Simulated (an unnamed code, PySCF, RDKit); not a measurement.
Pair of molecules: HCl (SMILES Cl) (first 2 atoms) with H2S (SMILES S); geometry from B3LYP-D3(BJ)/def2-TZVP.
(charge 0, multiplicity 1):
```tsv
atom	x (Å)	y (Å)	z (Å)
Cl	0.5536	0.1862	-0.6266
H	0.4726	0.3489	0.6605
S	0.2802	0.4293	3.0391
H	-0.8509	-0.2950	3.0163
H	1.0503	-0.6622	3.1824
```

Counterpoise-corrected where a basis set is named; no monomer relaxation. RDKit's UFF carries no charges.

The values were computed with the unnamed code (Gaussian basis) for Hartree–Fock, density functionals and correlated methods; PySCF for the dispersion terms; RDKit for the force fields. Values without a source in brackets are computed.

Q: What is the computed interaction energy (PBE0-D3(BJ)/def2-TZVPPD)?

A: -4.6 kcal/mol

Q: What interaction energy does PBE-D4/def2-TZVPPD give?

A: -5.0 kcal/mol

Q: Predict the interaction energy from UFF.

A: 5.7 kcal/mol

The unnamed code is a first-principles code.
